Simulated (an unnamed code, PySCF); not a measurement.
The pair A = H2O (SMILES O) (first 3 atoms), B = CH4O (SMILES CO); geometry from B3LYP-D3(BJ)/def2-TZVP.
(charge 0, multiplicity 1):
```xyz
9

O     -0.114     0.048    -0.310
H      0.660    -0.162    -0.840
H      0.098    -0.257     0.589
C      0.222     0.759     3.049
O      0.355    -0.531     2.446
H     -0.766     1.190     2.866
H      0.970     1.397     2.585
H      0.410     0.715     4.125
H     -0.311    -1.120     2.815
```

Cores are frozen in the correlated methods. Rows in 6-31G* carry no dispersion term and start afresh at each structure (6-31G* with six Cartesian d functions).

Programs: the unnamed code with Gaussian orbitals; PySCF for 6-31G* rows. Each number belongs to the level named beside it.

Total energies (hartree), monomers frozen at their geometry in the pair:

```csv
structure,B3LYP/6-31G*,MP2/aug-cc-pVDZ,CCSD(T)/aug-cc-pVTZ
AB,-192.1346154,-191.6923009,-191.9141452
A in the pair's basis,-76.4098222,-76.2614485,-76.3425904
B in the pair's basis,-115.7162115,-115.4227263,-115.5628286
A,-76.4088155,-76.2607903,-76.3421664
B,-115.7140551,-115.4216708,-115.5623197
```

Work out the interaction energy without and with the counterpoise correction, and the superposition error, for each level.


E(AB) − E(A) − E(B), times 627.509 kcal/mol, with the monomers in their own basis and then in the pair's basis:
- B3LYP/6-31G*: -7.37 uncorrected, -5.39 corrected; the monomers gain 1.98 kcal/mol from borrowed functions
- MP2/aug-cc-pVDZ: -6.17 uncorrected, -5.10 corrected; the monomers gain 1.08 kcal/mol from borrowed functions
- CCSD(T)/aug-cc-pVTZ: -6.06 uncorrected, -5.48 corrected; the monomers gain 0.59 kcal/mol from borrowed functions
